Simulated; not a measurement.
A run for the program: R-wB97M-V/def2-TZVPPD on C2H2 (SMILES C#C) with ghost functions, monomers drawn apart or pushed together. Files ending in .json are basis or fitting sets from the Basis Set Exchange.

Input:
```yaml
crystal:
  periodic: [false, false, false]
  atoms:
    - {symbol: C, position_ang: [0.60878869, 0.32711738, -0.00530544]}
    - {symbol: C, position_ang: [-0.56063943, 0.07344282, -0.02098709]}
    - {symbol: H, position_ang: [1.64718112, 0.55186810, 0.01357255]}
    - {symbol: H, position_ang: [-1.59899138, -0.15205459, -0.03260470]}
basis:
  gaussian:
    orbitals: def2-TZVPPD.json
    ghost_atoms:
      - {symbol: Ge, position_ang: [-0.03786592, -0.30494245, 5.20650643]}
      - {symbol: H, position_ang: [-0.97320051, 0.84588484, 4.81205580]}
      - {symbol: H, position_ang: [1.38810019, -0.00088828, 4.72611532]}
      - {symbol: H, position_ang: [-0.52831435, -1.61440577, 4.57421720]}
      - {symbol: H, position_ang: [-0.03407564, -0.45239970, 6.73813556]}
hamiltonian:
  xc: {name: wB97M-V}
scf: {lower_state_search: off}
```

The head of its log:

```
WARN dft: RAYON_NUM_THREADS=1 ignored (pool sized by the plan → 1); use --threads N
Functional definition: wB97M-V
these checks for a lower state are left out or cut short: stability, starts, cluster_reference, orbital_swaps, neighbouring_geometries, increment
integrals: 0.16 GiB planned
1042 factors; their error is unknown
integrals: 0.19 GiB planned
310 factors; integrals over basis functions are off by at most 4.5e-5 eV
mean field: 1.20 GiB planned
mean field evaluation 1: about -2101.8084 eV, gradient 3.2e1 eV
mean field evaluation 2: about -2103.2949 eV, gradient 1.9e1 eV
```

Task: What total energy does the run end on?

Result: -77.3255 hartree.
